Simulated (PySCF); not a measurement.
**Property card for `C=C(C)C[S-]`**

Species: C4H7S (charge -1).
Structure used (PBE0-D3(BJ)/def2-SVP), in Å, numbered top down from 1:
```
atom  x, y, z in Å
C1    -0.293    1.712   -0.228
C2    -0.179    0.396    0.014
C3    -1.352   -0.532   -0.086
C4     1.127   -0.260    0.378
S5     1.626   -1.537   -0.824
H6    -1.245    2.161   -0.537
H7     0.577    2.375   -0.164
H8    -1.025   -1.384   -0.707
H9    -2.245   -0.046   -0.509
H10   -1.608   -0.934    0.913
H11    1.891    0.537    0.479
H12    1.006   -0.693    1.397
```

PBE0-D3(BJ)/def2-SVP geometry optimisation, gas phase (PySCF):

- Point group: C1
- Rotational constants A, B, C: 7.244, 2.461, 2.065 GHz

From PBE0/pcSseg-1 ground state and GIAO shieldings, non-relativistic (PySCF):

- HOMO energy: 0.40 eV
- LUMO energy: 4.72 eV
- HOMO–LUMO gap: 4.32 eV
- Lowest Hirshfeld atomic charge: -0.65 e on S5
- Highest Hirshfeld atomic charge: +0.02 e on H9/H10
- 13C chemical shifts (computed TMS as zero) by class: 173.6 (C2), 97.4 (C1), 48.8 (C4), 25.0 (C3) ppm
- 1H chemical shifts (computed TMS as zero) by class: 4.36 (H7), 3.79 (H6), 3.26 (H11/H12), 2.23 (H8/H9/H10) ppm
- Isotropic shieldings of nuclei other than C and H, by class: 581 (S5) ppm
- Mayer bond orders between heavy atoms: C1–C2 1.93, C2–C3 1.05, C2–C4 1.01, C4–S5 1.07

Monoisotopic mass of the ion (most abundant isotopes, electron mass counted): 87.0274 u.

The rotational constants make it an asymmetric top with κ = (2B − A − C)/(A − C) = -0.85, nearer the prolate limit (−1). With B = h/(8π²I), that is 505.379 GHz u Å² over I, the principal moments of inertia are 69.8, 205.4 and 244.8 u Å² (most abundant isotopes); the inertial defect Ic − Ia − Ib is -30.4 u Å² (zero for a rigid planar frame, negative otherwise).

 The geometry's basis has no diffuse functions, a weakness for an anion. NMR classes are plain means over equivalent atoms (diastereotopic ones count apart unless rotation or inversion swaps them), as if these changed places fast; in this geometry the members of some classes differ. The HOMO energy is positive, so at this level the finite basis confines the outermost electrons. No diffuse functions stand in pcSseg-1, which bears on an anion's orbital energies.

One conformer stands for the species.

Wall times with 12 atoms in the input: PBE0/pcSseg-1 NMR shielding, 11 s; PBE0-D3(BJ)/def2-SVP geometry optimisation, 35 s. They ran on one thread (processor not recorded). This isn't a like-for-like benchmark.
